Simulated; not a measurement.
Born–Oppenheimer molecular dynamics of CH$_{5}$OSi (8 atoms, charge -1, multiplicity 1). It starts at the highest image of a converged band, a first-order saddle point between two minima.

Computed with an electronic-structure code, RKS PBE/def2-SVP.

```yaml
ensemble: NVE (velocity Verlet)
time_step: 0.5 fs
steps_asked: 200
starting_velocities_drawn_for: 300 K
seed: 4139
```

Frames 2.5 fs apart, positions in Å, forces in eV/Å.

Velocities at 20 fs (Å/ps):

```
C -3.39 -2.21 3.47
Si 5.71 6.12 -7.80
O -4.12 -2.17 6.54
H 15.90 10.91 -3.51
H 5.72 1.09 18.32
H -21.15 14.55 -15.42
H -18.39 -6.21 25.89
H -35.29 -130.09 46.85
```

```xyz
8
Properties=species:S:1:pos:R:3:forces:R:3 time_fs=20 energy_less_start_eV=-1.237 T=1890
C -0.580 0.806 -0.490 -1.65 -0.20 -0.39
Si 0.734 -0.549 0.134 1.21 -0.21 -1.30
O -0.036 -1.723 1.215 0.06 -2.74 -0.82
H -1.290 0.594 -1.387 0.93 -0.23 0.80
H -0.095 1.761 -0.788 0.32 0.02 0.16
H -1.315 1.064 0.316 0.04 0.21 0.08
H 1.363 0.476 1.148 -0.25 -0.02 0.25
H 0.192 -2.662 0.771 -0.64 3.17 1.22
8
Properties=species:S:1:pos:R:3:forces:R:3 time_fs=22.5 energy_less_start_eV=-0.750 T=1270
C -0.592 0.800 -0.482 -0.86 0.52 0.44
Si 0.749 -0.534 0.114 0.76 -0.74 -0.45
O -0.046 -1.735 1.230 0.10 -4.10 -0.90
H -1.228 0.612 -1.379 0.20 -0.45 -0.18
H -0.072 1.762 -0.738 0.19 -0.24 0.14
H -1.365 1.104 0.280 0.19 -0.03 0.09
H 1.310 0.459 1.218 -0.25 -0.13 0.04
H 0.085 -2.860 0.926 -0.33 5.17 0.82
8
Properties=species:S:1:pos:R:3:forces:R:3 time_fs=25 energy_less_start_eV=-1.198 T=1834
C -0.608 0.797 -0.471 0.12 0.91 1.25
Si 0.766 -0.521 0.092 0.03 -1.09 0.76
O -0.056 -1.762 1.241 -0.16 -0.44 -0.14
H -1.154 0.604 -1.381 -0.49 -0.52 -1.15
H -0.038 1.749 -0.679 0.04 -0.36 0.03
H -1.405 1.142 0.249 0.21 -0.26 0.09
H 1.242 0.434 1.291 -0.12 -0.18 -0.27
H -0.041 -2.766 1.127 0.37 1.94 -0.57
8
Properties=species:S:1:pos:R:3:forces:R:3 time_fs=27.5 energy_less_start_eV=-0.565 T=1036
C -0.625 0.798 -0.456 0.04 0.24 -0.13
Si 0.784 -0.510 0.072 -0.68 -1.34 1.73
O -0.066 -1.785 1.251 0.93 10.14 -0.73
H -1.102 0.569 -1.440 0.00 0.00 0.07
H -0.001 1.717 -0.620 0.01 -0.13 -0.16
H -1.433 1.166 0.224 0.00 -0.35 0.17
H 1.167 0.400 1.348 0.08 -0.12 -0.47
H -0.153 -2.635 1.300 -0.38 -8.44 -0.48
8
Properties=species:S:1:pos:R:3:forces:R:3 time_fs=30 energy_less_start_eV=-0.458 T=889
C -0.641 0.801 -0.441 0.17 -0.58 -1.45
Si 0.799 -0.502 0.056 -1.05 -1.33 1.87
O -0.074 -1.782 1.260 -0.51 -1.85 0.43
H -1.052 0.533 -1.496 0.24 0.49 1.20
H 0.037 1.677 -0.569 -0.02 0.17 -0.26
H -1.461 1.169 0.209 -0.18 -0.31 0.20
H 1.098 0.359 1.379 0.25 -0.02 -0.44
H -0.265 -2.825 1.428 1.09 3.41 -1.55
8
Properties=species:S:1:pos:R:3:forces:R:3 time_fs=32.5 energy_less_start_eV=-0.059 T=378
C -0.656 0.800 -0.432 0.74 -0.59 -1.13
Si 0.813 -0.497 0.043 -1.42 -1.37 1.91
O -0.083 -1.782 1.270 -0.73 -2.79 0.70
H -0.991 0.525 -1.488 -0.14 0.49 0.76
H 0.073 1.646 -0.533 -0.27 0.20 -0.20
H -1.498 1.154 0.205 0.01 -0.31 0.06
H 1.043 0.316 1.383 0.42 0.12 -0.29
H -0.321 -2.871 1.470 1.39 4.24 -1.81
8
Properties=species:S:1:pos:R:3:forces:R:3 time_fs=35 energy_less_start_eV=-0.386 T=783
C -0.667 0.797 -0.429 1.44 -0.10 0.53
Si 0.823 -0.494 0.035 -1.88 -1.57 2.13
O -0.095 -1.791 1.282 0.87 3.67 -0.64
H -0.939 0.543 -1.442 -0.77 0.03 -1.03
H 0.092 1.627 -0.509 -0.52 0.20 -0.08
H -1.533 1.120 0.205 0.30 -0.29 -0.07
H 1.014 0.282 1.371 0.61 0.33 -0.10
H -0.299 -2.691 1.410 -0.04 -2.28 -0.74
8
Properties=species:S:1:pos:R:3:forces:R:3 time_fs=37.5 energy_less_start_eV=-0.401 T=805
C -0.671 0.793 -0.424 1.47 -0.34 0.31
Si 0.829 -0.495 0.031 -2.02 -1.66 1.94
O -0.102 -1.784 1.292 1.34 5.57 -0.42
H -0.930 0.565 -1.448 -0.75 -0.01 -1.00
H 0.082 1.620 -0.490 -0.47 0.40 0.00
H -1.552 1.069 0.202 0.25 -0.16 0.05
H 1.020 0.266 1.353 0.64 0.45 0.10
H -0.285 -2.669 1.298 -0.46 -4.25 -0.98
8
Properties=species:S:1:pos:R:3:forces:R:3 time_fs=40 energy_less_start_eV=-0.349 T=752
C -0.668 0.788 -0.418 0.93 -0.89 -1.56
Si 0.832 -0.500 0.032 -1.83 -1.52 1.56
O -0.106 -1.759 1.300 -0.20 -3.13 -1.03
H -0.963 0.589 -1.504 -0.16 0.27 0.79
H 0.044 1.638 -0.471 -0.30 0.58 0.01
H -1.557 1.009 0.202 0.02 -0.04 0.24
H 1.063 0.277 1.340 0.49 0.37 0.15
H -0.295 -2.867 1.143 1.04 4.37 -0.17
8
Properties=species:S:1:pos:R:3:forces:R:3 time_fs=42.5 energy_less_start_eV=-0.525 T=979
C -0.661 0.778 -0.419 0.48 -0.47 -1.74
Si 0.830 -0.508 0.035 -1.60 -1.28 1.65
O -0.109 -1.743 1.304 0.05 -3.35 -2.00
H -1.006 0.626 -1.520 0.18 0.16 1.23
H -0.013 1.688 -0.452 -0.35 0.29 0.03
H -1.559 0.946 0.215 0.14 -0.06 0.18
H 1.136 0.308 1.335 0.32 0.19 -0.11
H -0.248 -2.838 0.977 0.78 4.51 0.77
8
Properties=species:S:1:pos:R:3:forces:R:3 time_fs=45 energy_less_start_eV=-1.248 T=1896
C -0.651 0.766 -0.428 0.35 0.54 -0.19
Si 0.824 -0.518 0.043 -1.32 -0.93 1.96
O -0.112 -1.738 1.301 0.81 2.41 -0.40
H -1.042 0.673 -1.470 0.00 -0.18 0.03
H -0.091 1.753 -0.431 -0.41 -0.29 0.04
H -1.551 0.880 0.238 0.42 -0.13 0.01
H 1.228 0.351 1.322 0.15 0.00 -0.46
H -0.158 -2.565 0.848 0.00 -1.42 -0.99
8
Properties=species:S:1:pos:R:3:forces:R:3 time_fs=47.5 energy_less_start_eV=-1.211 T=1852
C -0.639 0.757 -0.438 0.39 1.08 1.31
Si 0.816 -0.531 0.054 -0.79 -0.27 1.81
O -0.113 -1.725 1.298 0.69 3.02 0.43
H -1.078 0.708 -1.421 -0.36 -0.45 -1.26
H -0.192 1.803 -0.407 -0.15 -0.50 0.04
H -1.520 0.806 0.263 0.37 -0.17 0.02
H 1.328 0.395 1.283 -0.04 -0.15 -0.60
H -0.061 -2.371 0.638 -0.11 -2.56 -1.75
```

Of the whole run (100 fs, mean temperature of the second half 1132 K): The conserved energy stayed within 1.7 meV per atom of its start (net change 0.29 meV per atom), so the integration is sound. The kinetic energy rose, since the run started high on the potential surface and went downhill. A run of 0.1 ps of so small a system gives no equilibrium averages. The orbitals stay closed-shell, which can raise the energy where a bond breaks towards radicals; this wasn't checked here. Limits of this set-up: an anion without diffuse functions.

Time of the run: 6.9 min on 1 thread of AMD EPYC (Zen 3) (shared host), peak memory 0.13 GiB.
